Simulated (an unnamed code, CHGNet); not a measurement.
For InSe (R3m, No. 160), the machine-learned potential CHGNet 0.3.0 (trained on PBE and PBE+U data) gives:

| Item | Value |
|---|---|
| equilibrium lattice constant a | 4.125 Å |
| c axis length | 25.862 Å |

Question: What does PBEsol (plane waves, PAW; the unnamed code) give for the same quantities?

Answer: 
- lattice constant a: 4.009 Å (shrinks by 2.8 %)
- lattice parameter c: 25.297 Å (decreases by 2.2 %)

Changes are worked out from the printed values.

Unless a cell is named, each level is at its own relaxed cell (CHGNet 0.3.0 31.76, PBEsol 29.34 Å³/atom).

The unnamed code's density-functional and Hartree–Fock values are scalar-relativistic unless marked +SOC, with PAW data made under PBE.
